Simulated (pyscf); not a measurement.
HN=Si=O (SMILES N=[Si]=O) + H₂ (SMILES [H][H]) -> O=Si: (SMILES O=[Si]) [singlet] + NH₃ (SMILES N), a concerted two-bond exchange (singlet surface; N–Si, H–H broken, H–N, H–N formed). Optimised with ωB97X-D3(BJ)/def2-SVP in PySCF. Energies in eV from the separated reactants.

Small-basis levels: PySCF, no dispersion term, spherical d functions. 

Quick B3LYP/6-31G* single points give ΔE‡ = 1.65 eV and ΔE = -1.91 eV. What does ωB97M-D3(BJ)/def2-TZVP give, and how far is the quick result from it?

ωB97M-D3(BJ)/def2-TZVP gives ΔE‡ = 2.07 eV and ΔE = -1.81 eV. B3LYP/6-31G* lies 0.41 eV under it in the barrier and 0.10 eV under it in the reaction energy, so on this step it does not hold to within 0.13 eV. ωB97M-D3(BJ)/def2-TZVP has limits of its own. On the product side the descent ends in a bound adduct, 0.50 eV under the separated species and 4.37 eV under the saddle at ωB97X-D3(BJ)/def2-TZVP. At ωB97X-D3(BJ)/def2-TZVP the barrier from the zero used here is 2.23 eV. This is the saddle that the search found; another between the same sides may lie lower. One closed-shell reference is unstable to symmetry breaking; treat the single-reference values with care.
